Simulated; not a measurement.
Input for the program: R-r2SCAN/def2-TZVPPD on hydrogen isocyanide (SMILES [C-]#[NH+]). Files ending in .json are basis or fitting sets from the Basis Set Exchange.

Input:
```yaml
crystal:
  periodic: [false, false, false]
  atoms:
    - {symbol: C, position_ang: [-0.11277620, -0.62852428, -0.25597982]}
    - {symbol: N, position_ang: [-0.13684190, -0.18249042, 0.81773471]}
    - {symbol: H, position_ang: [-0.16687266, 0.19862720, 1.76612103]}
basis:
  gaussian:
    orbitals: def2-TZVPPD.json
hamiltonian:
  xc: {name: r2SCAN}
scf: {lower_state_search: off}
```

Give the final energy of this run.

-93.3813 hartree.
